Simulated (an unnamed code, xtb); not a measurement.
Bonds broken one at a time in the series allenyl-X. Isolated molecules, 0 K electronic values unless said otherwise. One relaxed conformer stands for each flexible species; it need not be the lowest. Strings in code marks are SMILES.

Quantity: homolytic bond dissociation enthalpy at 298 K (no spin–orbit term), in kcal/mol. The restricted reference of `C=C=CI` and `C=C=CC=O` is unstable towards unrestricted orbitals. Thermal and zero-point terms are GFN2-xTB rigid-rotor harmonic values (xtb).

A: C–C bond of `C=C=CC=O`, giving `[CH]=C=C` and `[CH]=O`
B: C–C bond of `C=C=CC`, giving `[CH3]` and `[CH]=C=C`
C: C–I bond of `C=C=CI`, giving `[CH]=C=C` and `[I]`
D: C–N bond of `C=C=CN`, giving `[CH]=C=C` and `[NH2]`
E: O–C bond of `C=C=COC`, giving `C=C=C[O]` and `[CH3]`
F: C–Ge bond of `C=C=[CH][GeH3]`, giving `[CH]=C=C` and `[GeH3]`

Task: Rank these by homolytic bond dissociation enthalpy at 298 K (no spin–orbit term) (lowest first), as frozen-core MP2/def2-TZVPP // B3LYP-D3(BJ)/def2-TZVP (unnamed code) gives it.

Result: C (61.6 kcal/mol), F (78.9 kcal/mol), E (79.8 kcal/mol), A (86.2 kcal/mol), D (88.4 kcal/mol), B (89.4 kcal/mol)
